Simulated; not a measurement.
# Nudged elastic band run: CH$_{7}$BO

input.yaml

```yaml
crystal:
  periodic: [false, false, false]
  atoms:
    - { symbol: B, position_ang: [-0.15042, -0.026817, 0.174934] }
    - { symbol: H, position_ang: [-0.383924, 0.274985, 1.338251] }
    - { symbol: H, position_ang: [0.937093, 0.33954, -0.231303] }
    - { symbol: C, position_ang: [-1.379686, 0.05925, -0.84212] }
    - { symbol: H, position_ang: [-2.310506, -0.423694, -0.480654] }
    - { symbol: H, position_ang: [-1.637074, 1.125834, -0.986719] }
    - { symbol: H, position_ang: [-1.154843, -0.34804, -1.845061] }
    - { symbol: O, position_ang: [0.152423, -1.749796, 0.325189] }
    - { symbol: H, position_ang: [-0.693914, -2.118384, 0.660427] }
    - { symbol: H, position_ang: [0.780652, -1.820378, 1.075556] }
basis:
  gaussian: { orbitals: "6-31G*" }
hamiltonian:
  xc: pbe
  dispersion: d4
neb:
  order_check: false
  images: 7
  f_tol: 0.05
  max_iterations: 60
  final_atoms:
    - { symbol: B, position_ang: [0.00965298, -0.430792, -0.78276873] }
    - { symbol: H, position_ang: [0.05372867, -0.7506413, 3.23503217] }
    - { symbol: H, position_ang: [0.99625248, 0.13025872, -1.20053777] }
    - { symbol: C, position_ang: [-1.44706081, 0.05284723, -1.1451796] }
    - { symbol: H, position_ang: [-2.26551318, -0.5356074, -0.68908832] }
    - { symbol: H, position_ang: [-1.58134269, 1.10991946, -0.84828535] }
    - { symbol: H, position_ang: [-1.58871816, 0.03747253, -2.24244948] }
    - { symbol: O, position_ang: [0.27577582, -1.51158392, 0.0166753] }
    - { symbol: H, position_ang: [-0.55613693, -1.92911129, 0.32353236] }
    - { symbol: H, position_ang: [0.26316282, -0.86026203, 2.52156943] }
  initial_path:
    images:
      - { positions_ang: [[-0.15042, -0.026817, 0.174934], [-0.383924, 0.274985, 1.338251], [0.937093, 0.33954, -0.231303], [-1.379686, 0.05925, -0.84212], [-2.310506, -0.423694, -0.480654], [-1.637074, 1.125834, -0.986719], [-1.154843, -0.34804, -1.845061], [0.152423, -1.749796, 0.325189], [-0.693914, -2.118384, 0.660427], [0.780652, -1.820378, 1.075556]] }
      - { positions_ang: [[-0.10293818, -0.03240382, 0.12354457], [-0.27171053, 0.21266342, 1.38052462], [0.96687102, 0.2127336, -0.33283879], [-1.37325151, 0.05254179, -0.83474434], [-2.22999032, -0.52617204, -0.49310838], [-1.69653334, 1.08815558, -0.87606176], [-1.15779353, -0.25792358, -1.86041576], [0.10927396, -1.72292344, 0.39084758], [-0.67672259, -2.14039737, 0.49738771], [0.59259602, -1.57377413, 1.19336455]] }
      - { positions_ang: [[-0.05545636, -0.03799063, 0.07215515], [-0.15949705, 0.15034183, 1.42279824], [0.99664905, 0.0859272, -0.43437458], [-1.36681702, 0.04583359, -0.82736868], [-2.14947465, -0.62865009, -0.50556277], [-1.75599268, 1.05047716, -0.76540452], [-1.16074406, -0.16780716, -1.87577052], [0.06612492, -1.69605088, 0.45650616], [-0.65953119, -2.16241075, 0.33434842], [0.40454004, -1.32717027, 1.31117309]] }
      - { positions_ang: [[-0.00797454, -0.04357745, 0.02076572], [-0.04728358, 0.08802025, 1.46507187], [1.02642707, -0.04087921, -0.53591038], [-1.36038253, 0.03912538, -0.81999302], [-2.06895897, -0.73112813, -0.51801715], [-1.81545201, 1.01279874, -0.65474728], [-1.16369459, -0.07769074, -1.89112528], [0.02297588, -1.66917832, 0.52216475], [-0.64233978, -2.18442412, 0.17130914], [0.21648405, -1.0805664, 1.42898164]] }
      - { positions_ang: [[0.03950728, -0.04916426, -0.0306237], [0.0649299, 0.02569867, 1.50734549], [1.05620509, -0.16768561, -0.63744617], [-1.35394805, 0.03241718, -0.81261736], [-1.9884433, -0.83360617, -0.53047154], [-1.87491135, 0.97512032, -0.54409005], [-1.16664512, 0.01242568, -1.90648004], [-0.02017316, -1.64230577, 0.58782333], [-0.62514837, -2.20643749, 0.00826985], [0.02842807, -0.83396254, 1.54679019]] }
      - { positions_ang: [[0.03204371, -0.1445712, -0.21865996], [0.06212959, -0.16838632, 1.93926716], [1.04121694, -0.09319953, -0.77821907], [-1.37722624, 0.03752469, -0.89575792], [-2.05771077, -0.75910648, -0.57012573], [-1.80151919, 1.0088201, -0.62013887], [-1.27216338, 0.0186874, -1.9904724], [0.05381409, -1.6096253, 0.44503632], [-0.60789551, -2.13710594, 0.08708548], [0.08711176, -0.84053741, 1.790485]] }
      - { positions_ang: [[0.02458013, -0.23997813, -0.40669622], [0.05932928, -0.36247132, 2.37118883], [1.02622879, -0.01871345, -0.91899197], [-1.40050443, 0.0426322, -0.97889848], [-2.12697824, -0.68460679, -0.60977993], [-1.72812702, 1.04251989, -0.6961877], [-1.37768164, 0.02494911, -2.07446476], [0.12780133, -1.57694484, 0.30224931], [-0.59064265, -2.06777439, 0.1659011], [0.14579545, -0.84711228, 2.03417981]] }
      - { positions_ang: [[0.01711656, -0.33538507, -0.59473248], [0.05652898, -0.55655631, 2.8031105], [1.01124064, 0.05577264, -1.05976487], [-1.42378262, 0.04773972, -1.06203904], [-2.19624571, -0.61010709, -0.64943413], [-1.65473485, 1.07621967, -0.77223653], [-1.4831999, 0.03121082, -2.15845712], [0.20178857, -1.54426438, 0.15946231], [-0.57338979, -1.99844284, 0.24471673], [0.20447913, -0.85368715, 2.27787462]] }
      - { positions_ang: [[0.00965298, -0.430792, -0.78276873], [0.05372867, -0.7506413, 3.23503217], [0.99625248, 0.13025872, -1.20053777], [-1.44706081, 0.05284723, -1.1451796], [-2.26551318, -0.5356074, -0.68908832], [-1.58134269, 1.10991946, -0.84828535], [-1.58871816, 0.03747253, -2.24244948], [0.27577582, -1.51158392, 0.0166753], [-0.55613693, -1.92911129, 0.32353236], [0.26316282, -0.86026203, 2.52156943]] }
```

Launched with:

```bash
$ dft run input.yaml --threads 1 --pin off --max-ram 2048MiB --backend cpu --events-out ev --progress --plain --runs-dir out
```

Output, in part (warnings, iteration lines, the closing report on the highest movable image, with atoms numbered from 0):

```
NEB end point (image 0): max|allowed force component| = 9.472e-3 eV/Å (the criterion of neb.relax_end_points is 1.000e-2)
NEB end point (image 8): max|allowed force component| = 1.505e-2 eV/Å (the criterion of neb.relax_end_points is 1.000e-2)
NEB iter   1: max|band force component| = 8.034e0 eV/Å  barrier→ = 2.6034 eV  barrier← = 3.5380 eV  Δτ_max = 0.2000 Å  (226 SCF iters)
NEB iter   2: max|band force component| = 4.630e0 eV/Å  barrier→ = 1.5696 eV  barrier← = 2.5041 eV  Δτ_max = 0.2000 Å  (203 SCF iters)
NEB iter   3: max|band force component| = 2.123e0 eV/Å  barrier→ = 1.0831 eV  barrier← = 2.0177 eV  Δτ_max = 0.2000 Å  (200 SCF iters)
NEB iter   4: max|band force component| = 2.651e0 eV/Å  barrier→ = 0.8097 eV  barrier← = 1.7442 eV  Δτ_max = 0.1013 Å  (197 SCF iters)
NEB iter   5: max|band force component| = 2.092e0 eV/Å  barrier→ = 0.6817 eV  barrier← = 1.6163 eV  Δτ_max = 0.0999 Å  (190 SCF iters)
NEB iter   6: max|band force component| = 7.977e-1 eV/Å  barrier→ = 0.5857 eV  barrier← = 1.5203 eV  Δτ_max = 0.1978 Å  (189 SCF iters)
NEB iter   7: max|band force component| = 1.048e0 eV/Å  barrier→ = 0.3748 eV  barrier← = 1.3093 eV  Δτ_max = 0.1002 Å  (197 SCF iters)
NEB iter   8: max|band force component| = 4.541e-1 eV/Å  barrier→ = 0.2672 eV  barrier← = 1.2018 eV  CI = image 3  Δτ_max = 0.1999 Å  (191 SCF iters)
NEB iter   9: max|band force component| = 9.569e-1 eV/Å  barrier→ = 0.4662 eV  barrier← = 1.4008 eV  CI = image 3  Δτ_max = 0.1007 Å  (191 SCF iters)
NEB iter  10: max|band force component| = 1.225e0 eV/Å  barrier→ = 0.4839 eV  barrier← = 1.4185 eV  CI = image 3  Δτ_max = 0.0502 Å  (188 SCF iters)
NEB iter  11: max|band force component| = 9.965e-1 eV/Å  barrier→ = 0.5070 eV  barrier← = 1.4416 eV  CI = image 3  Δτ_max = 0.1006 Å  (195 SCF iters)
NEB iter  12: max|band force component| = 7.957e-1 eV/Å  barrier→ = 0.5490 eV  barrier← = 1.4835 eV  CI = image 3  Δτ_max = 0.1993 Å  (188 SCF iters)
NEB iter  13: max|band force component| = 7.767e-1 eV/Å  barrier→ = 0.6244 eV  barrier← = 1.5590 eV  CI = image 3  Δτ_max = 0.1989 Å  (184 SCF iters)
NEB iter  14: max|band force component| = 8.137e-1 eV/Å  barrier→ = 0.7400 eV  barrier← = 1.6745 eV  CI = image 3  Δτ_max = 0.2000 Å  (182 SCF iters)
NEB iter  15: max|band force component| = 7.503e-1 eV/Å  barrier→ = 0.8339 eV  barrier← = 1.7685 eV  CI = image 3  Δτ_max = 0.0999 Å  (194 SCF iters)
NEB iter  16: max|band force component| = 7.367e-1 eV/Å  barrier→ = 0.7872 eV  barrier← = 1.7217 eV  CI = image 3  Δτ_max = 0.1000 Å  (191 SCF iters)
NEB iter  17: max|band force component| = 5.402e-1 eV/Å  barrier→ = 0.7586 eV  barrier← = 1.6932 eV  CI = image 3  Δτ_max = 0.1006 Å  (191 SCF iters)
NEB iter  18: max|band force component| = 2.237e-1 eV/Å  barrier→ = 0.7471 eV  barrier← = 1.6816 eV  CI = image 3  Δτ_max = 0.1984 Å  (191 SCF iters)
NEB iter  19: max|band force component| = 7.661e-1 eV/Å  barrier→ = 0.7480 eV  barrier← = 1.6826 eV  CI = image 3  Δτ_max = 0.1005 Å  (193 SCF iters)
NEB iter  20: max|band force component| = 5.852e-1 eV/Å  barrier→ = 0.7476 eV  barrier← = 1.6822 eV  CI = image 3  Δτ_max = 0.0999 Å  (189 SCF iters)
NEB iter  21: max|band force component| = 1.273e-1 eV/Å  barrier→ = 0.7476 eV  barrier← = 1.6821 eV  CI = image 3  Δτ_max = 0.1989 Å  (191 SCF iters)
NEB iter  22: max|band force component| = 1.469e-1 eV/Å  barrier→ = 0.7475 eV  barrier← = 1.6821 eV  CI = image 3  Δτ_max = 0.1982 Å  (176 SCF iters)
NEB iter  23: max|band force component| = 2.847e-1 eV/Å  barrier→ = 0.7475 eV  barrier← = 1.6821 eV  CI = image 3  Δτ_max = 0.1001 Å  (182 SCF iters)
NEB iter  24: max|band force component| = 2.971e-1 eV/Å  barrier→ = 0.7475 eV  barrier← = 1.6821 eV  CI = image 3  Δτ_max = 0.1001 Å  (174 SCF iters)
NEB iter  25: max|band force component| = 1.994e-1 eV/Å  barrier→ = 0.7475 eV  barrier← = 1.6821 eV  CI = image 3  Δτ_max = 0.1001 Å  (172 SCF iters)
NEB iter  26: max|band force component| = 1.971e-1 eV/Å  barrier→ = 0.7475 eV  barrier← = 1.6821 eV  CI = image 3  Δτ_max = 0.1002 Å  (179 SCF iters)
NEB iter  27: max|band force component| = 1.166e-1 eV/Å  barrier→ = 0.7475 eV  barrier← = 1.6821 eV  CI = image 3  Δτ_max = 0.0998 Å  (177 SCF iters)
NEB iter  28: max|band force component| = 1.944e-1 eV/Å  barrier→ = 0.7475 eV  barrier← = 1.6821 eV  CI = image 3  Δτ_max = 0.0501 Å  (180 SCF iters)
NEB iter  29: max|band force component| = 1.563e-1 eV/Å  barrier→ = 0.7475 eV  barrier← = 1.6821 eV  CI = image 3  Δτ_max = 0.0173 Å  (168 SCF iters)
NEB iter  30: max|band force component| = 8.587e-2 eV/Å  barrier→ = 0.7475 eV  barrier← = 1.6821 eV  CI = image 3  Δτ_max = 0.0198 Å  (167 SCF iters)
NEB iter  31: max|band force component| = 4.843e-2 eV/Å  barrier→ = 0.7475 eV  barrier← = 1.6821 eV  CI = image 3  Δτ_max = 0.0000 Å  (355 SCF iters)
Total energy: -3868.01527835 eV, -142.1469396445 hartree
Atom 0 at     0.041086    -0.459455    -0.118904 Å, force    -0.000024    -0.006512     0.001605 eV/Å
Atom 1 at     0.262905     0.373738     0.935111 Å, force     0.000041    -0.000718     0.002574 eV/Å
Atom 2 at     1.091040    -0.482563    -0.710053 Å, force     0.000169     0.000439    -0.000190 eV/Å
Atom 3 at    -1.310212    -0.035358    -0.834642 Å, force    -0.000556     0.000905    -0.000245 eV/Å
Atom 4 at    -1.539663    -0.745596    -1.651495 Å, force     0.000141    -0.000052     0.000109 eV/Å
Atom 5 at    -2.189846    -0.005961    -0.163366 Å, force     0.000213    -0.000050     0.000157 eV/Å
Atom 6 at    -1.225372     0.962534    -1.300223 Å, force     0.000150    -0.000064     0.000094 eV/Å
Atom 7 at    -0.069261    -1.772981     0.806881 Å, force    -0.005807     0.001286    -0.002620 eV/Å
Atom 8 at    -1.028433    -1.931865     0.942980 Å, force     0.002918    -0.002953    -0.001125 eV/Å
Atom 9 at     0.127558    -0.589994     1.282210 Å, force     0.002754     0.007719    -0.000359 eV/Å
Dipole moment:    -0.359327     0.018722     0.230846 e Å
```

The run converged. The profile has 3 maxima (images 1, 3, 7) with wells between them (images 2, 5): this band takes more than one step, which may be the mechanism or a detour left from its start path. Neighbouring images differ by up to 1.6 eV, so the band resolves the path poorly. A vibrational analysis at the climbing image gives one clearly imaginary mode, 1174i cm⁻¹: a first-order saddle point. The orbitals stay closed-shell, which can raise the energy where a bond breaks towards radicals; this wasn't checked here.

Final band (atoms are numbered from 1 in the order of the input):

| image | path coordinate (Å) | energy (kcal/mol) | B1–H2 (Å) | O8–H10 (Å) | H2–H10 (Å) |
| --- | --- | --- | --- | --- | --- |
| 0 | 0.00 | 0.0 | 1.22 | 0.98 | 2.41 |
| 1 | 2.45 | 0.8 | 1.22 | 0.99 | 2.42 |
| 2 | 4.90 | 0.6 | 1.21 | 0.98 | 2.96 |
| 3 | 7.35 | 17.2 | 1.36 | 1.29 | 1.03 |
| 4 | 8.77 | -19.2 | 2.69 | 2.42 | 0.75 |
| 5 | 10.20 | -21.5 | 3.77 | 2.65 | 0.75 |
| 6 | 11.62 | -21.2 | 4.05 | 2.58 | 0.75 |
| 7 | 13.04 | -21.0 | 3.90 | 2.65 | 0.75 |
| 8 | 14.46 | -21.6 | 4.03 | 2.59 | 0.75 |

Run time: 5.1 min on 1 thread of Arm Neoverse V2, on a shared host, peak memory 0.1 GiB.
